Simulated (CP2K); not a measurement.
# AM1 run of C2H3F2O (SMILES [O]CC(F)F), part 2 of 2

CP2K 2026.2.

**3. The quartet at the same level**

molecule.inp

```
&FORCE_EVAL
 METHOD QS
 &DFT
  CHARGE 0
  MULTIPLICITY 4
  SPIN_POLARIZED T
  &QS
   METHOD AM1
   EPS_DEFAULT 1.0E-10
   &SE
    &COULOMB
     CUTOFF [angstrom] 50
     RC_RANGE [angstrom] 0
    &END COULOMB
    &EXCHANGE
     CUTOFF [angstrom] 50
     RC_RANGE [angstrom] 0
    &END EXCHANGE
   &END SE
  &END QS
  &POISSON
   PERIODIC NONE
   POISSON_SOLVER ANALYTIC
  &END POISSON
  &SCF
   SCF_GUESS ATOMIC
   EPS_SCF 1.0E-07
   MAX_SCF 40
   &OT ON
    MINIMIZER DIIS
    PRECONDITIONER FULL_SINGLE_INVERSE
   &END OT
   &OUTER_SCF
    EPS_SCF 1.0E-07
    MAX_SCF 10
   &END OUTER_SCF
  &END SCF
  &PRINT
   &MOMENTS
    PERIODIC F
    REFERENCE COM
    MAX_MOMENT 1
   &END MOMENTS
   &MO_CUBES
    NLUMO 1
    NHOMO -1
    WRITE_CUBE F
   &END MO_CUBES
   &HIRSHFELD OFF
   &END HIRSHFELD
  &END PRINT
 &END DFT
 ! structure
 &SUBSYS
  ! box in angstrom
  &CELL
   ABC [angstrom] 12.7 12.1 12.9
   PERIODIC NONE
  &END CELL
  &COORD
   O     -1.371940    -0.264830     1.173780
   C     -0.220130     0.149260     0.738910
   C      0.128590    -0.200450    -0.730290
   F      1.338600    -0.806800    -0.792450
   F      0.237050     0.930740    -1.467240
   H      0.615210    -0.209930     1.396330
   H     -0.105740     1.257140     0.877800
   H     -0.621640    -0.855130    -1.196840
  &END COORD
  &TOPOLOGY
   &CENTER_COORDINATES
   &END CENTER_COORDINATES
  &END TOPOLOGY
 &END SUBSYS
 ! extra output
 &PRINT
  &FORCES ON
  &END FORCES
 &END PRINT
&END FORCE_EVAL

&GLOBAL
 PROJECT molecule
 RUN_TYPE ENERGY_FORCE
 PRINT_LEVEL MEDIUM
&END GLOBAL
```

Run with:

```sh
OMP_NUM_THREADS=1 cp2k.psmp -i molecule.inp -o molecule.out
```

Output:

```text
CP2K| version string:                                       CP2K version 2026.2
 CP2K| Input file name                                              molecule.inp

 GLOBAL| Basis set file name                                           BASIS_SET
 GLOBAL| Potential file name                                           POTENTIAL
 GLOBAL| Coordinate file name                                      __STD_INPUT__
 GLOBAL| Method name                                                        CP2K
 GLOBAL| Project name                                                   molecule
 GLOBAL| Run type                                                   ENERGY_FORCE
 GLOBAL| FFT library                                                       FFTW3
 GLOBAL| Diagonalization library                                       ScaLAPACK
 GLOBAL| Global print level                                               MEDIUM
 GLOBAL| Total number of message passing processes                             1
 GLOBAL| Number of threads for this process                                    1
 GLOBAL| CPU model name            Intel(R) Xeon(R) Platinum 8375C CPU @ 2.90GHz

 CELL| Volume [angstrom^3]:                                          1982.343000
 CELL| Vector a [angstrom]:      12.700     0.000     0.000   |a| =    12.700000
 CELL| Vector b [angstrom]:       0.000    12.100     0.000   |b| =    12.100000
 CELL| Vector c [angstrom]:       0.000     0.000    12.900   |c| =    12.900000
 CELL| Angle (b,c), alpha [degree]:                                    90.000000
 CELL| Angle (a,c), beta  [degree]:                                    90.000000
 CELL| Angle (a,b), gamma [degree]:                                    90.000000
 CELL| Numerically orthorhombic:                                             YES
 CELL| Periodicity                                                          NONE

 GENERATE|  Preliminary Number of Bonds generated:                             0
 GENERATE|  Achieved consistency in connectivity generation.

                                   2008 - 2015

 SEMIEMPIRICAL|                             Coulomb Integral cutoff/taper values
 SEMIEMPIRICAL| Cutoff [a.u.]                                             94.486
 SEMIEMPIRICAL| Taper  [a.u.]                                             94.486
 SEMIEMPIRICAL| Range  [a.u.]                                              0.000

 SEMIEMPIRICAL|                            Exchange Integral cutoff/taper values
 SEMIEMPIRICAL| Cutoff [a.u.]                                             94.486
 SEMIEMPIRICAL| Taper  [a.u.]                                             94.486
 SEMIEMPIRICAL| Range  [a.u.]                                              0.000

 ATOMIC KIND INFORMATION

  1. Atomic kind: O                                     Number of atoms:       1

     Orbital Basis Set                                             Oxygen_STO-6G

       Number of orbital shell sets:                                           2
       Number of orbital shells:                                               2
       Number of primitive Cartesian functions:                               12
       Number of Cartesian basis functions:                                    4
       Number of spherical basis functions:                                    4
       Norm type:                                                              2

     AE Potential information for                                         Oxygen
       Gaussian exponent of the core charge distribution:               3.753049
       Electronic configuration (s p d ...):                       2   4   0   0

  2. Atomic kind: C                                     Number of atoms:       2

     Orbital Basis Set                                             Carbon_STO-6G

       Number of orbital shell sets:                                           2
       Number of orbital shells:                                               2
       Number of primitive Cartesian functions:                               12
       Number of Cartesian basis functions:                                    4
       Number of spherical basis functions:                                    4
       Norm type:                                                              2

     AE Potential information for                                         Carbon
       Gaussian exponent of the core charge distribution:               3.373250
       Electronic configuration (s p d ...):                       2   2   0   0

  3. Atomic kind: F                                     Number of atoms:       2

     Orbital Basis Set                                           Fluorine_STO-6G

       Number of orbital shell sets:                                           2
       Number of orbital shells:                                               2
       Number of primitive Cartesian functions:                               12
       Number of Cartesian basis functions:                                    4
       Number of spherical basis functions:                                    4
       Norm type:                                                              2

     AE Potential information for                                       Fluorine
       Gaussian exponent of the core charge distribution:               3.858025
       Electronic configuration (s p d ...):                       2   5   0   0

  4. Atomic kind: H                                     Number of atoms:       3

     Orbital Basis Set                                           Hydrogen_STO-6G

[... 99 lines left out ...]
  Step     Update method      Time    Convergence         Total energy    Change
[... 14 lines left out ...]
  Total energy [eV]:                                        -1582.26642254832791
[... 2 lines left out ...]
  Heat of formation [kcal/mol]:                                 1.27299244469456
[... 1 line left out ...]
  outer SCF iter =    1 RMS gradient =   0.11E-02 energy =        -58.1472236359
[... 11 lines left out ...]
  ----------------------------------- OT ---------------------------------------

  Step     Update method      Time    Convergence         Total energy    Change
  ------------------------------------------------------------------------------
     1 OT DIIS     0.80E-01    0.0     0.00368499       -58.1476749630 -4.51E-04
     2 OT DIIS     0.80E-01    0.0     0.00322449       -58.1483984590 -7.23E-04
     3 OT DIIS     0.80E-01    0.0     0.00207053       -58.1504176092 -2.02E-03
[... 36 lines of this table left out ...]
    40 OT DIIS     0.80E-01    0.0     0.00000109       -58.1536676634 -4.00E-10

  Leaving inner SCF loop after reaching    40 steps.

  Core-core repulsion energy [eV]:                           2475.06265508622619
  Core Hamiltonian energy [eV]:                             -2612.95212344258516
  Two-electron integral energy [eV]:                        -2889.10461020042339
  Electronic energy [eV]:                                   -4057.50442854279709

  Total energy [eV]:                                        -1582.44177345657090

  Atomic reference energy [eV]:                              1582.32162472102186
  Heat of formation [kcal/mol]:                                -2.77069588259171

  outer SCF iter =    2 RMS gradient =   0.11E-05 energy =        -58.1536676634

  ----------------------------------- OT ---------------------------------------
  Minimizer      : DIIS                : direct inversion
                                         in the iterative subspace
                                         using   7 DIIS vectors
                                         safer DIIS on
  Preconditioner : FULL_SINGLE_INVERSE : inversion of
                                         H + eS - 2*(Sc)(c^T*H*c+const)(Sc)^T
  Precond_solver : DEFAULT
  stepsize       :    0.08000000                  energy_gap     :    0.08000000
  eps_taylor     :   0.10000E-15                  max_taylor     :             4
  ----------------------------------- OT ---------------------------------------

  Step     Update method      Time    Convergence         Total energy    Change
  ------------------------------------------------------------------------------
     1 OT DIIS     0.80E-01    0.0     0.00000095       -58.1536676638 -3.73E-10
     2 OT DIIS     0.80E-01    0.0     0.00000090       -58.1536676639 -5.04E-11
     3 OT DIIS     0.80E-01    0.0     0.00000063       -58.1536676642 -3.35E-10
[... 6 lines of this table left out ...]
    10 OT DIIS     0.80E-01    0.0     0.00000007       -58.1536676648 -6.38E-12

  *** SCF run converged in    10 steps ***

  Core-core repulsion energy [eV]:                           2475.06265508622619
  Core Hamiltonian energy [eV]:                             -2612.95178662701483
  Two-electron integral energy [eV]:                        -2889.10528390279296
  Electronic energy [eV]:                                   -4057.50442857841108

  Total energy [eV]:                                        -1582.44177349218489

  Atomic reference energy [eV]:                              1582.32162472102186
  Heat of formation [kcal/mol]:                                -2.77069670387064

  outer SCF iter =    3 RMS gradient =   0.69E-07 energy =        -58.1536676648
  outer SCF loop converged in   3 iterations or   90 steps

 POPULATION ANALYSIS

 # Atom  Element  Kind  Atomic population (alpha,beta)   Net charge  Spin moment
      1     O        1           3.572497     2.436378    -0.008875     1.136119
      2     C        2           2.447564     1.834377    -0.281941     0.613187
      3     C        2           2.303606     1.582459     0.113935     0.721148
[... 4 lines of this table left out ...]
      8     H        4           0.461768     0.421217     0.117014     0.040551
 # Total charge and spin        17.000000    14.000000    -0.000000

 SE_DIPOLE| Dipole type                                             non-periodic
 SE_DIPOLE| Moment [a.u.]           0.17688225      -0.10678281      -0.74570147
 SE_DIPOLE| Moment [Debye]          0.44958980      -0.27141481      -1.89538390
 SE_DIPOLE| Derivative [a.u.]       0.00000000       0.00000000       0.00000000

 *** WARNING in qs_scf_post_se.F:140 :: Printing of MO cube files not ***
 *** implemented for Semi-Empirical method.                           ***

 ENERGY| Total FORCE_EVAL ( QS ) energy [hartree]            -58.153667664754565

 FORCES| Atomic forces [hartree/bohr]
 FORCES|   Atom     x               y               z               |f|
 FORCES|      1  1.52412547E-02  5.87423843E-03 -5.78550070E-03   1.73284316E-02
 FORCES|      2 -6.33581532E-02  1.29144192E-02  1.28267880E-01   1.43644307E-01
 FORCES|      3  4.03485169E-02 -1.58642473E-02 -1.05620117E-01   1.14172178E-01
[... 5 lines of this table left out ...]
 FORCES| Sum    -8.39606162E-16  6.66133815E-16 -3.88578059E-16
 FORCES| Total atomic force                                       1.14002880E-15

 MEMORY| Estimated peak process memory [MiB]                                 188

 -------------------------------------------------------------------------------
 ----                             MULTIGRID INFO                            ----
 -------------------------------------------------------------------------------
 total grid count     :          1806              cutoff [a.u.]            1.00

 -------------------------------------------------------------------------------
 -                                                                             -
 -                                T I M I N G                                  -
 -                                                                             -
 -------------------------------------------------------------------------------
 SUBROUTINE                       CALLS  ASD         SELF TIME        TOTAL TIME
                                MAXIMUM       AVERAGE  MAXIMUM  AVERAGE  MAXIMUM
 CP2K                                 1  1.0    0.004    0.004    1.436    1.436
 qs_forces                            1  2.0    0.000    0.000    1.428    1.428
 qs_energies                          1  3.0    0.000    0.000    1.425    1.425
 scf_env_do_scf                       1  4.0    0.000    0.000    1.421    1.421
 scf_env_do_scf_inner_loop           90  5.0    0.005    0.005    1.387    1.387
 qs_scf_new_mos                      90  6.0    0.001    0.001    1.279    1.279
 qs_scf_loop_do_ot                   90  7.0    0.001    0.001    1.279    1.279
 ot_scf_mini                         90  8.0    0.002    0.002    1.225    1.225
 dbcsr_multiply_generic            3882 11.2    0.067    0.067    1.095    1.095
 ot_mini                             90  9.0    0.001    0.001    0.839    0.839
 qs_ot_get_derivative               180 10.0    0.001    0.001    0.717    0.717
 make_m2s                          7764 12.2    0.033    0.033    0.546    0.546
 make_images                       7764 13.2    0.077    0.077    0.339    0.339
 qs_ot_get_derivative_diag          111 11.0    0.002    0.002    0.332    0.332
 qs_ot_get_p                        186  8.9    0.001    0.001    0.281    0.281
 -------------------------------------------------------------------------------

 -------------------------------------------------------------------------------
```

It took 2.3 s on 1 thread of Intel Xeon Platinum 8375C at 2.90GHz (Ice Lake), shared host; peak memory 0.19 GiB.

**4. What came out**

This closing draws on all 2 parts.

Level: AM1.

| quantity | value |
| --- | --- |
| doublet: total energy | -58.32783 Eh |
| doublet: dipole moment | 0.97 D |
| doublet: HOMO energy (highest over α and β) | -11.08 eV |
| doublet: heat of formation at this unrelaxed shape | -112.1 kcal/mol |
| doublet: largest force on an atom | 2.696 eV/Å |
| quartet: total energy | -58.15367 Eh |
| quartet: dipole moment | 1.97 D |
| quartet: heat of formation at this unrelaxed shape | -2.8 kcal/mol |
| quartet: largest force on an atom | 7.386 eV/Å |
| vertical energy of the quartet above the doublet | 4.739 eV |

**Reading.** At this shape the quartet lies 4.74 eV (457 kJ/mol) above the doublet. The largest force (doublet) is 2.70 eV/Å: the shape isn't a stationary point for this species at this level.
